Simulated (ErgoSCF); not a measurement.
# PBE/6-311G run of CH3NaO (SMILES C[O][Na]), part 2 of 2

ErgoSCF 3.8. The steps go on from the part before.

**3. The distorted shape**

Input file job.ego:

```
set_nthreads("env")
tmpdir = "."
scf.max_number_of_iterations = 150
scf.use_diagonalization = 1
spin_polarization = 0
XC.type = "Turbo"
charge = 0
basis = "6-311G"
scf.output_mulliken_pop = 1
scf.convergence_threshold = 1e-06
molecule_inline Angstrom
C  0.487092 -0.131306 -0.139278
O  -0.708608 0.495974 -0.375148
Na -2.472918 0.883614 -0.541378
H  0.597732 -1.058576 -0.726318
H  1.322282 0.532854 -0.415208
H  0.643830 -0.453830 1.135340
EOF
run "PBE"
```

Started as:

```
$ ergo < job.ego
```

Standard output:

```text
INMA ERGO version 3.8
INMA  max_number_of_iterations := 150
INMA  use_diagonalization := 1
INMA  spin_polarization := 0
INMA  type := Turbo
INMA  charge := 0
INMA  basis := 6-311G
INMA Basis really set to 6-311G
INMA  output_mulliken_pop := 1
INMA  convergence_threshold := 1e-06
INMA C (charge=6.0) 0.920470 -0.248132 -0.263197
INMA O (charge=8.0) -1.339075 0.937255 -0.708927
INMA Na (charge=11.0) -4.673138 1.669788 -1.023056
INMA H (charge=1.0) 1.129550 -2.000419 -1.372542
INMA H (charge=1.0) 2.498751 1.006948 -0.784629
INMA H (charge=1.0) 1.216662 -0.857614 2.145482
INMA running PBE
INDF      This is a DFT calculation of type: PBE
INDF Weighted mixed functional:
INDF                      Pbex:    1.00000
INDF                      PBEC:    1.00000
INMA Running PBE
INSC SCF_general constructor, number of basis functions: 56
INSC Min internuclear distance:      2.08281 a.u.  =      1.10217 Angstrom
INSC Max internuclear distance:      7.20640 a.u.  =      3.81346 Angstrom
INSC Euclidean norm of overlap matrix =          5.74524672565  (acc 1.49e-08)
INSC Euclidean norm of invCholFactor after truncation =          8.76663825533
INSC Beginning of SCF cycle 1
INDF Grid for charge 6: 34 radial points, 6428 total, r=18.121271
INDF Grid for charge 8: 34 radial points, 5768 total, r=14.826495
INDF Grid for charge 11: 39 radial points, 8886 total, r=23.904929
INDF Grid for charge 1: 29 radial points, 2902 total, r=12.621360
INDF Generating Turbo grid Radint = 5e-09 AngInt: [ 6 29 ]
INDF Grid pruned from 29788 to 28699 grid points.
INDF Electrons:  28.0005092   2e-05: xc energy -18.397081 (serial)
INSC nuclearEnergy, energy_2el, energy = 74.961622, 120.986102, -163.736313
INSC Energy   1 =       -163.73631290274
INSC maxabs FDS-SDF is     9.59
INDE E_HOMO =         -1.47681355433
INDE E_LUMO =         -1.47632963259
INSC Beginning of SCF cycle 2
INDF Electrons:  27.9999718  -1e-06: xc energy -36.151994 (serial)
INSC nuclearEnergy, energy_2el, energy = 74.961622, 251.956863, -243.565993
INSC Energy   2 =       -243.56599284325
INSC maxabs FDS-SDF is     3.99
INSC using DIIS to get combined Fock matrix, number of iters used for DIIS:  2
INDE E_HOMO =         -0.29395550951
INDE E_LUMO =         -0.24290095373
INSC Beginning of SCF cycle 3
INDF Electrons:  27.9996158  -1e-05: xc energy -25.808035 (serial)
INSC nuclearEnergy, energy_2el, energy = 74.961622, 156.620976, -194.835703
INSC Energy   3 =       -194.83570339498  ( diff     48.730289448275073 )
INSC maxabs FDS-SDF is     1.91
INSC restarting DIIS because energy did not improve.
INSC mixing best Fock matrix so far with next one, stepLength =   0.400000
INDE E_HOMO =         -0.61347120544
INDE E_LUMO =         -0.44297348314
INSC Beginning of SCF cycle 4
INDF Electrons:  28.0000010   3e-08: xc energy -32.058299 (serial)
INSC nuclearEnergy, energy_2el, energy = 74.961622, 203.947845, -273.359801
INSC Energy   4 =       -273.35980095283  ( diff    -29.793808109573433 )
INSC maxabs FDS-SDF is      1.5
INSC mixing best Fock matrix so far with next one, stepLength =   0.400000
INSC increased steplength by factor 1.1, stepLength =   0.440000
INDE E_HOMO =         -0.29694420599
INDE E_LUMO =         -0.08485121937
INSC Beginning of SCF cycle 5
INDF Electrons:  27.9999927  -3e-07: xc energy -29.975003 (serial)
INSC nuclearEnergy, energy_2el, energy = 74.961622, 186.881668, -277.005056
INSC Energy   5 =       -277.00505608243  ( diff     -3.645255129599491 )
INSC maxabs FDS-SDF is    0.513
INSC mixing best Fock matrix so far with next one, stepLength =   0.440000
INSC increased steplength by factor 1.1, stepLength =   0.484000
INDE E_HOMO =         -0.18467132358
INDE E_LUMO =         -0.06217640476
INSC Beginning of SCF cycle 6
INDF Electrons:  27.9999962  -1e-07: xc energy -29.503263 (serial)
INSC nuclearEnergy, energy_2el, energy = 74.961622, 183.760792, -277.130761
INSC Energy   6 =       -277.13076092156  ( diff     -0.125704839135778 )
INSC maxabs FDS-SDF is    0.241
INSC mixing best Fock matrix so far with next one, stepLength =   0.484000
INSC increased steplength by factor 1.1, stepLength =   0.532400
INDE E_HOMO =         -0.16017954309
INDE E_LUMO =         -0.06468947835
INSC Beginning of SCF cycle 7
INDF Electrons:  27.9999937  -2e-07: xc energy -29.453987 (serial)
INSC nuclearEnergy, energy_2el, energy = 74.961622, 183.724615, -277.142360
INSC Energy   7 =       -277.14235951430  ( diff     -0.011598592734231 )
INSC maxabs FDS-SDF is    0.111
INSC mixing best Fock matrix so far with next one, stepLength =   0.532400
INSC increased steplength by factor 1.1, stepLength =   0.585640
INDE E_HOMO =         -0.12606961415
INDE E_LUMO =         -0.06655734859
INSC Beginning of SCF cycle 8
INDF Electrons:  27.9999947  -2e-07: xc energy -29.357361 (serial)
INSC nuclearEnergy, energy_2el, energy = 74.961622, 182.944683, -277.143946
INSC Energy   8 =       -277.14394633910  ( diff     -0.001586824807873 )
INSC maxabs FDS-SDF is   0.0496
INSC using DIIS to get combined Fock matrix, number of iters used for DIIS:  1
INDE E_HOMO =         -0.14260276647
INDE E_LUMO =         -0.07343996631
INSC Beginning of SCF cycle 9
INDF Electrons:  27.9999921  -3e-07: xc energy -29.477586 (serial)
INSC nuclearEnergy, energy_2el, energy = 74.961622, 184.179068, -277.135888
INSC Energy   9 =       -277.13588784982  ( diff      0.008058489288317 )
INSC maxabs FDS-SDF is    0.101
INSC restarting DIIS because energy did not improve.
INSC mixing best Fock matrix so far with next one, stepLength =   0.585640
INDE E_HOMO =         -0.13610714328
INDE E_LUMO =         -0.07057315551
INSC Beginning of SCF cycle 10
INDF Electrons:  27.9999932  -2e-07: xc energy -29.429008 (serial)
INSC nuclearEnergy, energy_2el, energy = 74.961622, 183.682749, -277.143581
INSC Energy  10 =       -277.14358142297  ( diff      0.000364916130593 )
INSC maxabs FDS-SDF is   0.0434
INSC restarting DIIS because energy did not improve.
INSC changing stepLength from   0.585640 to   0.292820
INSC mixing best Fock matrix so far with next one, stepLength =   0.292820
INDE E_HOMO =         -0.13126999906
INDE E_LUMO =         -0.06856013004
INSC Beginning of SCF cycle 11
INDF Electrons:  27.9999940  -2e-07: xc energy -29.393641 (serial)
INSC nuclearEnergy, energy_2el, energy = 74.961622, 183.319354, -277.145397
INSC Energy  11 =       -277.14539724776  ( diff     -0.001450908652032 )
INSC maxabs FDS-SDF is   0.0345
INSC mixing best Fock matrix so far with next one, stepLength =   0.292820
INSC increased steplength by factor 1.1, stepLength =   0.322102
INDE E_HOMO =         -0.12774329238
INDE E_LUMO =         -0.06941116170
INSC Beginning of SCF cycle 12
INDF Electrons:  27.9999940  -2e-07: xc energy -29.384826 (serial)
INSC nuclearEnergy, energy_2el, energy = 74.961622, 183.249577, -277.145515
INSC Energy  12 =       -277.14551479141  ( diff     -0.000117543655676 )
INSC maxabs FDS-SDF is   0.0241
INSC mixing best Fock matrix so far with next one, stepLength =   0.322102
INSC increased steplength by factor 1.1, stepLength =   0.354312
INDE E_HOMO =         -0.12632064701
INDE E_LUMO =         -0.07022563824
INSC Beginning of SCF cycle 13
INDF Electrons:  27.9999939  -2e-07: xc energy -29.383446 (serial)
INSC nuclearEnergy, energy_2el, energy = 74.961622, 183.247728, -277.145563
INSC Energy  13 =       -277.14556325773  ( diff     -0.000048466317537 )
INSC maxabs FDS-SDF is   0.0162
INSC mixing best Fock matrix so far with next one, stepLength =   0.354312
INSC increased steplength by factor 1.1, stepLength =   0.389743
INDE E_HOMO =         -0.12525349858
INDE E_LUMO =         -0.07086596962
INSC Beginning of SCF cycle 14
INDF Electrons:  27.9999939  -2e-07: xc energy -29.381738 (serial)
INSC nuclearEnergy, energy_2el, energy = 74.961622, 183.239129, -277.145586
INSC Energy  14 =       -277.14558574389  ( diff     -0.000022486155160 )
INSC maxabs FDS-SDF is   0.0103
INSC mixing best Fock matrix so far with next one, stepLength =   0.389743
INSC increased steplength by factor 1.1, stepLength =   0.428718
INDE E_HOMO =         -0.12466919973
INDE E_LUMO =         -0.07136367516
INSC Beginning of SCF cycle 15
INDF Electrons:  27.9999939  -2e-07: xc energy -29.380880 (serial)
INSC nuclearEnergy, energy_2el, energy = 74.961622, 183.235976, -277.145595
INSC Energy  15 =       -277.14559516544  ( diff     -0.000009421554410 )
INSC maxabs FDS-SDF is  0.00616
INSC using DIIS to get combined Fock matrix, number of iters used for DIIS:  1
INDE E_HOMO =         -0.12388521288
INDE E_LUMO =         -0.07220994963
INSC Beginning of SCF cycle 16
INDF Electrons:  27.9999939  -2e-07: xc energy -29.379336 (serial)
INSC nuclearEnergy, energy_2el, energy = 74.961622, 183.228306, -277.145600
INSC Energy  16 =       -277.14560014485  ( diff     -0.000004979415280 )
INSC maxabs FDS-SDF is 0.000193
INSC using DIIS to get combined Fock matrix, number of iters used for DIIS:  2
INDE E_HOMO =         -0.12423709339
INDE E_LUMO =         -0.07232049171
INSC Beginning of SCF cycle 17
INDF Electrons:  27.9999939  -2e-07: xc energy -29.379988 (serial)
INSC nuclearEnergy, energy_2el, energy = 74.961622, 183.233714, -277.145600
INSC Energy  17 =       -277.14560008016  ( diff      0.000000064695712 )
INSC maxabs FDS-SDF is 0.000328
INSC restarting DIIS because energy did not improve.
INSC mixing best Fock matrix so far with next one, stepLength =   0.428718
INDE E_HOMO =         -0.12404222063
INDE E_LUMO =         -0.07225924863
INSC Beginning of SCF cycle 18
INDF Electrons:  27.9999939  -2e-07: xc energy -29.379627 (serial)
INSC nuclearEnergy, energy_2el, energy = 74.961622, 183.230721, -277.145600
INSC Energy  18 =       -277.14560018911  ( diff     -0.000000044257320 )
INSC maxabs FDS-SDF is 0.000141
INSC mixing best Fock matrix so far with next one, stepLength =   0.428718
INSC increased steplength by factor 1.1, stepLength =   0.471590
INDE E_HOMO =         -0.12406681436
INDE E_LUMO =         -0.07228323550
INSC Beginning of SCF cycle 19
INDF Electrons:  27.9999939  -2e-07: xc energy -29.379496 (serial)
INSC nuclearEnergy, energy_2el, energy = 74.961622, 183.229258, -277.145600
INSC Energy  19 =       -277.14560020107  ( diff     -0.000000011962072 )
INSC maxabs FDS-SDF is 6.04e-05
INSC mixing best Fock matrix so far with next one, stepLength =   0.471590
INSC increased steplength by factor 1.1, stepLength =   0.518748
INDE E_HOMO =         -0.12412403726
INDE E_LUMO =         -0.07230217659
INSC Beginning of SCF cycle 20
INDF Electrons:  27.9999939  -2e-07: xc energy -29.379636 (serial)
INSC nuclearEnergy, energy_2el, energy = 74.961622, 183.230529, -277.145600
INSC Energy  20 =       -277.14560020398  ( diff     -0.000000002908735 )
INSC maxabs FDS-SDF is 6.58e-05
INSC mixing best Fock matrix so far with next one, stepLength =   0.518748
INSC increased steplength by factor 1.1, stepLength =   0.570623
INDE E_HOMO =         -0.12411646110
INDE E_LUMO =         -0.07230997585
INSC Beginning of SCF cycle 21
INDF Electrons:  27.9999939  -2e-07: xc energy -29.379522 (serial)
INSC nuclearEnergy, energy_2el, energy = 74.961622, 183.229370, -277.145600
INSC Energy  21 =       -277.14560020396  ( diff      0.000000000021259 )
INSC maxabs FDS-SDF is 5.44e-05
INSC restarting DIIS because energy did not improve.
INSC changing stepLength from   0.570623 to   0.285312
INSC mixing best Fock matrix so far with next one, stepLength =   0.285312
INDE E_HOMO =         -0.12411987041
INDE E_LUMO =         -0.07230646611
INSC Beginning of SCF cycle 22
INDF Electrons:  27.9999939  -2e-07: xc energy -29.379573 (serial)
INSC nuclearEnergy, energy_2el, energy = 74.961622, 183.229891, -277.145600
INSC Energy  22 =       -277.14560020732  ( diff     -0.000000003341881 )
INSC maxabs FDS-SDF is 2.12e-05
INSC mixing best Fock matrix so far with next one, stepLength =   0.285312
INSC increased steplength by factor 1.1, stepLength =   0.313843
INDE E_HOMO =         -0.12412808572
INDE E_LUMO =         -0.07231047338
INSC Beginning of SCF cycle 23
INDF Electrons:  27.9999939  -2e-07: xc energy -29.379586 (serial)
INSC nuclearEnergy, energy_2el, energy = 74.961622, 183.229991, -277.145600
INSC Energy  23 =       -277.14560020752  ( diff     -0.000000000190937 )
INSC maxabs FDS-SDF is 1.46e-05
INSC mixing best Fock matrix so far with next one, stepLength =   0.313843
INSC increased steplength by factor 1.1, stepLength =   0.345227
INDE E_HOMO =         -0.12413261864
INDE E_LUMO =         -0.07231347597
INSC Beginning of SCF cycle 24
INDF Electrons:  27.9999939  -2e-07: xc energy -29.379586 (serial)
INSC nuclearEnergy, energy_2el, energy = 74.961622, 183.229983, -277.145600
INSC Energy  24 =       -277.14560020758  ( diff     -0.000000000066564 )
INSC maxabs FDS-SDF is 9.94e-06
INSC mixing best Fock matrix so far with next one, stepLength =   0.345227
INSC increased steplength by factor 1.1, stepLength =   0.379750
INDE E_HOMO =         -0.12413620108
INDE E_LUMO =         -0.07231576494
INSC Beginning of SCF cycle 25
INDF Electrons:  27.9999939  -2e-07: xc energy -29.379588 (serial)
INSC nuclearEnergy, energy_2el, energy = 74.961622, 183.229991, -277.145600
INSC Energy  25 =       -277.14560020761  ( diff     -0.000000000029502 )
INSC maxabs FDS-SDF is 6.38e-06
INSC mixing best Fock matrix so far with next one, stepLength =   0.379750
INSC increased steplength by factor 1.1, stepLength =   0.417725
INDE E_HOMO =         -0.12413859386
INDE E_LUMO =         -0.07231740585
INSC Beginning of SCF cycle 26
INDF Electrons:  27.9999939  -2e-07: xc energy -29.379589 (serial)
INSC nuclearEnergy, energy_2el, energy = 74.961622, 183.229992, -277.145600
INSC Energy  26 =       -277.14560020762  ( diff     -0.000000000012960 )
INSC maxabs FDS-SDF is 3.88e-06
INSC using DIIS to get combined Fock matrix, number of iters used for DIIS:  1
INDE E_HOMO =         -0.12414244404
INDE E_LUMO =         -0.07232009680
INSC Beginning of SCF cycle 27
INDF Electrons:  27.9999939  -2e-07: xc energy -29.379591 (serial)
INSC nuclearEnergy, energy_2el, energy = 74.961622, 183.229998, -277.145600
INSC Energy  27 =       -277.14560020763  ( diff     -0.000000000006082 )
INSC maxabs FDS-SDF is 2.58e-07
RESC CONVERGED after  27 iterations.
RESC FINAL ENERGY:       -277.14560020763
TISC Main SCF loop took     18.65 usr cpu s       0.10 sys cpu s      19.00 wall s
INSC SCF: dipole_moment_x [atomic units] =      -2.44351004
INSC SCF: dipole_moment_y [atomic units] =       0.61938375
INSC SCF: dipole_moment_z [atomic units] =      -0.43685307
INSC Sum of Mulliken charges (electrons):      28.0000000
INSC Mulliken charge of atom 0 =      -0.2226120
INSC Mulliken charge of atom 1 =      -0.7749882
INSC Mulliken charge of atom 2 =       0.7026330
INSC Mulliken charge of atom 3 =       0.1266551
INSC Mulliken charge of atom 4 =       0.1342799
INSC Mulliken charge of atom 5 =       0.0340322
INSC Sum of Mulliken atomic charges:       0.0000000
```

It took 20 s on 1 thread of Intel Xeon at 2.50GHz (Skylake/Cascade Lake), shared host; peak memory 0.29 GiB.

**4. What came out**

What follows sums up all 2 parts.

At PBE/6-311G:

| quantity | value |
| --- | --- |
| first shape: total energy | -277.15905 Eh |
| first shape: dipole moment | 5.98 D |
| distorted shape: total energy | -277.14560 Eh |
| distorted shape: dipole moment | 6.50 D |
| energy change with the C1–H6 bond stretched from 1.103 to 1.324 Å | 0.366 eV |

In words: With the C1–H6 bond stretched from 1.103 to 1.324 Å the energy rises by 0.37 eV (8.4 kcal/mol). The first shape isn't relaxed at this level, so the change isn't measured from a minimum. Mulliken charges (first shape) run from -0.78 on O2 to +0.68 on Na3; they depend strongly on the basis.
